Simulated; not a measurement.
in.yaml

```yaml
crystal:
  periodic: [false, false, false]
  atoms:
    - {symbol: N, position_ang: [0.000000, -0.159428, 1.602074]}
    - {symbol: Mg, position_ang: [0.000000, 0.059868, -1.007728]}
    - {symbol: H, position_ang: [0.000000, 0.771834, 2.036888]}
basis:
  gaussian: {orbitals: 6-31G, fitting: {mean_field: def2-universal-jkfit}}
hamiltonian: {pseudopotentials: {relativity: scalar}}
correlation: {active_space: {window: {electrons: 2, orbitals: 10}}}
```

```sh
$ dft run in.yaml --threads 1 --pin off --events-out ev --progress --plain --max-ram 2393MiB
```

Output:

```
207 factors; integrals over basis functions are off by at most 2.8e-2 eV
mean field evaluation 1: about -6922.8663 eV, gradient 4.7e1 eV
mean field evaluation 2: about -6884.3904 eV, gradient 1.0e2 eV
mean field evaluation 4: about -6931.5993 eV, gradient 6.6e0 eV
mean field evaluation 8: about -6932.1491 eV, gradient 1.4e-1 eV
mean field evaluation 16: about -6931.6205 eV, gradient 2.8e-2 eV
mean field evaluation 32: about -6914.6424 eV, gradient 3.8e1 eV
mean field evaluation 64: about -6932.1358 eV, gradient 1.3e0 eV
mean field -6932.14936197 eV, -254.7517902726 hartree, gradient 4.4e-7 eV, S^2 0.000000; 10 other end points of the search recorded, 0 dependent functions left out
reference -6932.14936197 eV, -254.7517902726 hartree; 10, 10 occupied and 14, 14 virtual orbitals, 207 factors
state -6933.53750133 eV, -254.8028034535 hartree
Total energy: -6933.53750133 eV, -254.8028034535 hartree
Relativity: scalar
```

Natural occupations: 0.9992 0.9992 0.0007 0.0007 0.0000 0.0000 0.0000 0.0000 0.0000 0.0000.

Ran on 1 thread of Arm Neoverse V2, shared host: 3 s wall, 0.18 GiB peak host memory.
